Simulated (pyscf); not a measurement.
## Four-centre exchange: H₃Si–SeH + HCl → H₂Se + H₃Si–Cl

Gas phase, singlet surface, charge 0. Bonds broken: Se1–Si2, Cl7–H8. Bonds formed: Se1–H8, Si2–Cl7. Optimised with ωB97X-D3(BJ)/def2-SVP in PySCF. MP2 and CC: frozen core, UHF for open shells. ΔMP2 is the change of the MP2 total energy from the triple- to the quadruple-zeta basis.

Transition state (Å):

```xyz
8

Se     0.2317    -1.3152     0.3374
Si    -1.3676     0.5644     0.0640
H     -0.7551    -2.3264    -0.0606
H     -2.4232     0.4020    -0.9643
H     -2.0745     0.0573     1.3015
H     -0.8538     1.8790     0.5132
Cl     0.1576     0.8425    -1.8936
H      0.5929    -0.8379    -1.0775
```

One imaginary mode, 513i cm⁻¹; descent along it reached the two sides named, in the forms told below.

| bond | change | reactant side (Å) | saddle | product side |
|---|---|---|---|---|
| Se1–Si2 | breaks | 2.291 | 2.483 | 3.8 |
| Cl7–H8 | breaks | 1.295 | 1.918 | 2.9 |
| Se1–H8 | forms | 2.541 | 1.536 | 1.463 |
| Si2–Cl7 | forms | 3.7 | 2.497 | 2.075 |

Electronic energies relative to the separated reactants (eV):

```
level                             barrier  reaction energy  reverse barrier
--------------------------------  -------  ---------------  ---------------
ωB97X-D3(BJ)/def2-TZVP               1.18            -0.30             1.48
PBE/def2-TZVP                        1.00            -0.33             1.33
r²SCAN/def2-TZVP                     1.08            -0.37             1.45
B3LYP-D3(BJ)/def2-TZVP               1.14            -0.38             1.52
PBE0-D3(BJ)/def2-TZVP                1.08            -0.32             1.40
M06-2X/def2-TZVP                     1.28            -0.38             1.66
ωB97M-D3(BJ)/def2-TZVP               1.27            -0.39             1.66
HF/def2-TZVP                         1.98            -0.47             2.45
MP2/def2-QZVPP                       1.25            -0.33             1.58
CCSD/def2-TZVPP                      1.49            -0.35             1.84
CCSD(T)/def2-TZVPP                   1.38            -0.34             1.72
CCSD(T)/def2-TZVPP + ΔMP2(QZVPP)     1.33            -0.33             1.67
```

With CCSD(T)/def2-TZVPP + ΔMP2(QZVPP) energies and thermal terms (ideal gas, 1 atm, RRHO with modes under 100 cm⁻¹ raised to 100, one conformer, R ln 2 for chiral ones without a mode under 150 cm⁻¹), in eV:

```json
[
 {"T (K)": "298", "ΔH‡": "1.32", "ΔG‡": "1.74", "ΔH": "-0.34", "ΔG": "-0.33"},
 {"T (K)": "600", "ΔH‡": "1.31", "ΔG‡": "2.18", "ΔH": "-0.36", "ΔG": "-0.31"},
 {"T (K)": "900", "ΔH‡": "1.32", "ΔG‡": "2.61", "ΔH": "-0.38", "ΔG": "-0.28"},
 {"T (K)": "1200", "ΔH‡": "1.34", "ΔG‡": "3.03", "ΔH": "-0.40", "ΔG": "-0.25"}
]
```

On the reactant side the descent ends in a complex, 0.19 eV under the separated species and 1.37 eV under the saddle at ωB97X-D3(BJ)/def2-TZVP. This is the saddle that the search found; another between the same sides may lie lower. The CCSD(T) − MP2 part came from the unnamed code, without density fitting, on the same reference. The frozen core leaves the outer d or s,p core shells of the metals and heavy elements correlated in the MP2 and CC values, and def2-TZVPP describes them poorly, which can shift differences by a few kcal/mol. Elements up to Kr have no core potential and no relativistic terms here.
